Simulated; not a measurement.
Computed with an electronic-structure code on PBE0-D4/def2-TZVP structures; ΔE is electronic, products minus reactants. CCSD(T)/CBS adds triple-zeta CCSD(T) − MP2 to the extrapolated MP2 energy (def2 sets, frozen cores). This one scheme is used for every species. Functionals use def2-TZVPP. Each species was taken in one conformer, which may not be the lowest.

`CCOCF` → `[CH]F` + `CCO`  (formal loss of a carbene)

```tsv
species	r2SCAN0-D4 energy (Eh)
`CCOCF`	-293.52595
`[CH]F`	-138.37591
`CCO`	-154.99795
```

Question: Work out ΔE.

Answer: ΔE = (-138.37591) + (-154.99795) − (-293.52595) = 0.15209 Eh = +95.4 kcal/mol. CCSD(T)/CBS gives +88.3 kcal/mol.

Largest T1 diagnostic among the species: 0.018.

The D4 term adds +2.1 kcal/mol with B3LYP and +1.2 kcal/mol with PBE0; it sums over pairs of atoms, weighted by their polarisabilities, and B3LYP, whose exchange is more repulsive, gets the larger term. From PBE to PBE0 (25 % exact exchange), in def2-TZVPP and without D4, ΔE moves by +2.0 kcal/mol. At CCSD(T), def2-SVP lies +2.2 kcal/mol from the extrapolated value and def2-TZVPP −0.7 kcal/mol.

B3LYP here is the variant with VWN-RPA as its local correlation; programs differ in this.

Wall times of runs on species here (3 to 12 atoms): PBE0-D4/def2-TZVPP single point (3 runs), 0.71 to 2.2 s each; PBE0-D4/def2-TZVP vibrational analysis (3 runs), 5.5 s to 1.7 min each. They ran on 2 to 4 threads of Arm Neoverse V2 (where recorded). Some hosts were shared, and the program was a development build.
